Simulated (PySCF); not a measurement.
Telling isomers of C₃H₈O₂ apart by NMR

Method: couplings computed with B3LYP/pcJ-1 (spin–dipole term left out of most H,H and C,H couplings), GFN2-xTB geometry, GIAO PBE0/pcSseg-1 shieldings, in PySCF 2.14.0 with density-fitted response routines (one conformer, equivalent nuclei averaged, non-relativistic Hamiltonian, no solvent).

Scale: TMS for 1H (σ = 31.72 ppm) and 13C (σ = 186.93 ppm) (reference shieldings calculated alike). Multiplet labels drop J under 1 Hz and among equivalent protons, and merge close values. Unscaled 3J(H,H) run several per cent high. Shifts are as computed. Against solution values, carbons near 30 ppm lie about +3 ppm off and those near 130 ppm about +5 ppm. Of 1211 compounds with measured shifts, 218 miss one by over three times the rms of a fit or turn the order of signals round; such compounds aren't used in these exercises. Across acyclic CH2–CH2 and CH–CH2 bonds, 3J(H,H) assumes equally populated rotamers. OH and NH positions are gas-phase values without hydrogen bonding to other molecules.

(1) Tabulate the signals of `COCCO`, `COCOC` and their relative energies.

(2) What is the quickest way to tell COCCO from COCOC?

## Answers

(1) 
```json
{"SMILES": "COCCO", "carbon types": "2×CH2 1×CH3", "δC": "79.4, 66.9, 61.8", "δH": "3.96 (t, 2H), 3.58 (s, 3H), 3.42 (t, 2H), 1.46 (br s, 1H)", "E rel. (kcal/mol)": "0.0"}
{"SMILES": "COCOC", "carbon types": "1×CH2 2×CH3", "δC": "101.4, 56.7", "δH": "4.76 (s, 2H), 3.47 (s, 6H)", "E rel. (kcal/mol)": "3.1"}
```

Energies are electronic energies at PBE0/pcSseg-1 on these geometries, without zero-point or thermal terms, each for the one conformer computed, which needn't be the lowest.

(2) Count the carbon signals: 3 against 2. The first has an sp3 CH2 bonded to O at 66.9 ppm, the second an sp3 carbon bearing two oxygens (CH2) at 101.4 ppm. Their most deshielded carbons lie at 79.4 and 101.4 ppm. In the proton spectra the most deshielded non-exchanging signals are 3.96 (t, J = 5.0 Hz, 2H) and 4.76 (s, 2H).

Wall-clock times with 13 atoms in the input: PBE0/pcSseg-1 NMR shielding (2 runs), 7.5 to 7.8 s each; B3LYP/pcJ-1 indirect spin-spin coupling, 17 s. They ran on one thread (processor not recorded). The times give a sense of scale, and aren't a controlled comparison.
